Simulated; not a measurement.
Reaction: C2H6O (ethanol, SMILES CCO) → CH3 (SMILES [CH3], doublet) + CH3O (SMILES [CH2]O, doublet) (the C-C bond breaks)
Each species at its own B3LYP-D3(BJ)/def2-TZVP minimum, one conformer.

Wanted: bond dissociation energy (enthalpy at 298 K, B3LYP-D3(BJ) rigid-rotor harmonic-oscillator terms), in kcal/mol. Radicals and triplets start from unrestricted determinants; spin-orbit coupling is neglected. CBS(X,Y): correlation extrapolated as X^-3, Hartree-Fock from the larger set. A bracket is a step between two methods taken in the basis named. The functionals are non-relativistic, so their misses hold any scalar relativity. Double hybrids freeze cores in their MP2 part. 'core' is core correlation in cc-pwCVTZ, 'X2C' scalar relativity in cc-pVTZ-DK, both at CCSD(T).

From measured enthalpies of formation at 298 K: 87.2 kcal/mol (Active Thermochemical Tables 1.112 (ions: stationary electron), as tabulated in the package chemicals). The calculations leave out spin-orbit terms.

Q: How far off this value is PBE/def2-TZVPD, in which direction, and which of these levels come nearer: r2SCAN/def2-TZVPD, B3LYP/def2-TZVPD, PBE0/def2-TZVPD, wB97M-V/def2-TZVPD, B2PLYP/def2-TZVPD, CCSD(T)/CBS(cc-pVTZ,cc-pVQZ) + core + X2C?

A: PBE gives 83.9 kcal/mol, 3.3 kcal/mol below it. Errors of the others: r2SCAN/def2-TZVPD -8.7; B3LYP/def2-TZVPD -7.3; PBE0/def2-TZVPD -3.7; wB97M-V/def2-TZVPD -0.1; B2PLYP/def2-TZVPD -4.2; CCSD(T)/CBS(cc-pVTZ,cc-pVQZ) + core + X2C 0.5; CCSD(T)/CBS(cc-pVTZ,cc-pVQZ) + [CCSDT(Q) - CCSD(T)]/cc-pVDZ + core + X2C 0.4 kcal/mol. Nearer than PBE: wB97M-V/def2-TZVPD, CCSD(T)/CBS(cc-pVTZ,cc-pVQZ) + core + X2C, CCSD(T)/CBS(cc-pVTZ,cc-pVQZ) + [CCSDT(Q) - CCSD(T)]/cc-pVDZ + core + X2C.
